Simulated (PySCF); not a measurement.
Identify the unknown among the candidates.

* UV, strongest line: among the 10 lowest singlet transitions: S9 at 8.67 eV (143 nm, f = 0.154) [TDDFT CAM-B3LYP/def2-SVPD]
* NMR, other nuclei: isotropic shieldings of nuclei other than C and H, by class: -56 (1 N), -386 (1 O) ppm [GIAO HF/pcSseg-2]
* XPS: C1s 292.2, C1s 293.0, C1s 295.4, N1s 406.2, O1s 539.0 eV [ΔSCF SCAN, pcX-2 on the ionised atom, pcseg-1 elsewhere, spin-free X2C]
* Valence photoelectron: vertical ionisation energy: 11.35 eV [ΔSCF CAM-B3LYP/def2-SVPD]
* Rotational structure: rotational constants A, B, C: 10.254, 4.154, 3.012 GHz [PBE0-D3(BJ)/def2-SVP]
* Triplet: lowest triplet excitation (Tamm–Dancoff): 3.51 eV [TDA CAM-B3LYP/def2-SVPD]
* Dipole: 3.63 D [CAM-B3LYP/def2-SVPD]
* UV, first state: lowest singlet excitation: 4.10 eV (302 nm, f = 0.000) [TDDFT CAM-B3LYP/def2-SVPD]
* 13C NMR: chemical shifts (computed TMS as zero) by class: 184.7 (1 C), 120.9 (1 C), 31.3 (1 C) ppm [GIAO HF/pcSseg-2]
* Couplings: largest of the computed one-bond spin–spin couplings (means over like bonds): 13C–1H +138.0 (×3), 13C–13C +75.3, 13C–13C +53.9, 17O–13C +29.1, 15N–13C -15.5 Hz [B3LYP/pcJ-1]

The electronic properties come from PySCF, for the isolated species, density fitting. Levels stand in brackets. Geometry: PBE0-D3(BJ)/def2-SVP; no solvent, vibrations or thermal averaging. Each NMR value is the plain mean over a class of atoms that symmetry, rotation or inversion makes alike.

Question: Which candidate is it?
A. `CC(=O)C#N` (acetyl cyanide)
B. `c1cocn1` (oxazole)
C. `c1cnoc1` (isoxazole)

Answer: A. It is `CC(=O)C#N`. Numbering: `[CH3:1][C:2](=[O:3])[C:4]#[N:5]`. Its formula, C3H3NO, gives 3 degrees of unsaturation: 0 rings and 3 π bonds in the structure found. 3 carbons fall into 3 classes; from least to most shielded: acyl cyanide carbonyl carbon [C2] (184.7 ppm), nitrile carbon [C4] (120.9 ppm), methyl carbon next to a carbonyl [C1] (31.3 ppm). The other shieldings belong to: -56 ppm, nitrile nitrogen [N5]; -386 ppm, ketone oxygen [O3]. The couplings run between: +138.0 Hz, methyl carbon next to a carbonyl [C1] and its hydrogen (with 2 like pairs); +75.3 Hz, acyl cyanide carbonyl carbon [C2] and nitrile carbon [C4]; +53.9 Hz, methyl carbon next to a carbonyl [C1] and acyl cyanide carbonyl carbon [C2]; +29.1 Hz, ketone oxygen [O3] and acyl cyanide carbonyl carbon [C2]; -15.5 Hz, nitrile nitrogen [N5] and nitrile carbon [C4]. The core levels belong to: C1s 292.2 eV, methyl carbon next to a carbonyl [C1]; C1s 293.0 eV, nitrile carbon [C4]; C1s 295.4 eV, acyl cyanide carbonyl carbon [C2]; N1s 406.2 eV, nitrile nitrogen [N5]; O1s 539.0 eV, ketone oxygen [O3]. The hole state at 295.4 eV has ⟨S²⟩ = 0.84 against 0.75, so that value is less sure. The hole state at 293.0 eV has ⟨S²⟩ = 0.83 against 0.75, so that value is less sure. The hole state at 406.2 eV has ⟨S²⟩ = 0.83 against 0.75, so that value is less sure. S1 is mainly HOMO→LUMO (weight 0.97); the largest Löwdin shares of the orbital it empties are 0.66 on the ketone oxygen, 0.11 on the acyl cyanide carbonyl carbon, 0.09 on the methyl carbon next to a carbonyl and 0.08 on the nitrile carbon, of the orbital it fills 0.30 on the acyl cyanide carbonyl carbon, 0.29 on the ketone oxygen, 0.17 on the nitrile nitrogen and 0.14 on the nitrile carbon. The optimised geometry has point group Cs and is an asymmetric top.

The others, at the same levels:
- `c1cnoc1` fails: its computed core binding energies are C1s 291.2, C1s 291.9, C1s 292.6, N1s 406.3, O1s 540.7 eV, lowest singlet excitation is 6.58 eV (188 nm, f = 0.005) (against 4.10 eV) and vertical ionisation energy is 10.29 eV (against 11.35 eV).
- `c1cocn1` fails: its computed core binding energies are C1s 291.6, C1s 292.2, C1s 293.0, N1s 405.3, O1s 540.7 eV, lowest singlet excitation is 6.50 eV (191 nm, f = 0.162) (against 4.10 eV) and vertical ionisation energy is 9.80 eV (against 11.35 eV).

Run times: 9 timed runs behind this (inputs of 8 atoms) took 13 to 50 s of wall time each (median 35 s), on one thread of Arm Neoverse N1 (where recorded). Among them: HF/pcSseg-2 NMR shielding, 13 s; B3LYP/pcJ-1 indirect spin-spin coupling, 26 s; PBE0-D3(BJ)/def2-SVP geometry optimisation, 29 s; TDDFT CAM-B3LYP/def2-SVPD (3 runs), 35 to 47 s each. This isn't a like-for-like benchmark. Some hosts were shared with other jobs, which can slow a run.
